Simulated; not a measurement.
Reaction: C2H7N (N-methylmethanamine, SMILES CNC) → CH3 (SMILES [CH3], doublet) + CH4N (SMILES [NH]C, doublet) (the C-N bond breaks)
Each species at its own B3LYP-D3(BJ)/def2-TZVP minimum.

Total energies in hartree. Radicals and triplets start from unrestricted determinants; spin-orbit coupling is neglected. Correlated methods leave the cores frozen. No relativity.

| species | HF/cc-pVTZ | CCSD(T)/cc-pVTZ | HF/cc-pVQZ | CCSD(T)/cc-pVQZ | CCSD(T)/cc-pVDZ | CCSDT(Q)/cc-pVDZ |
|---|---|---|---|---|---|---|
| 1: C2H7N (N-methylmethanamine, SMILES N(C)C) | -134.29244 | -134.92647 | -134.30218 | -134.96886 | -134.77584 | -134.77739 |
| 2: CH3 (SMILES [CH3], doublet) | -39.57748 | -39.76098 | -39.58026 | -39.77245 | -39.71583 | -39.71634 |
| 3: CH4N (SMILES C[NH], doublet) | -94.63067 | -95.02844 | -94.63773 | -95.05737 | -94.92671 | -94.92785 |

Problem. Work out the bond dissociation energy (enthalpy at 298 K, B3LYP-D3(BJ) rigid-rotor harmonic-oscillator terms) in kcal/mol: take Hartree-Fock from cc-pVQZ, extrapolate the CCSD(T) correlation energy as X^-3 (X = 3, 4), and add CCSDT(Q) - CCSD(T) in cc-pVDZ. The further terms named in the bracket sum to -0.01073 hartree. 1 hartree = 627.51 kcal/mol.

Solution. 
Species 1: correlation (64·(-0.66668) - 27·(-0.63403))/37 = -0.69051; step -0.00155; E1 = -134.30218 + (-0.69051) + (-0.00155) = -134.99424
Species 2: correlation (64·(-0.19219) - 27·(-0.18350))/37 = -0.19853; step -0.00051; E2 = -39.58026 + (-0.19853) + (-0.00051) = -39.77930
Species 3: correlation (64·(-0.41964) - 27·(-0.39777))/37 = -0.43560; step -0.00114; E3 = -94.63773 + (-0.43560) + (-0.00114) = -95.07447
-1·E1 +1·E2 +1·E3 -0.01073 = 0.12974 hartree = 81.4 kcal/mol.
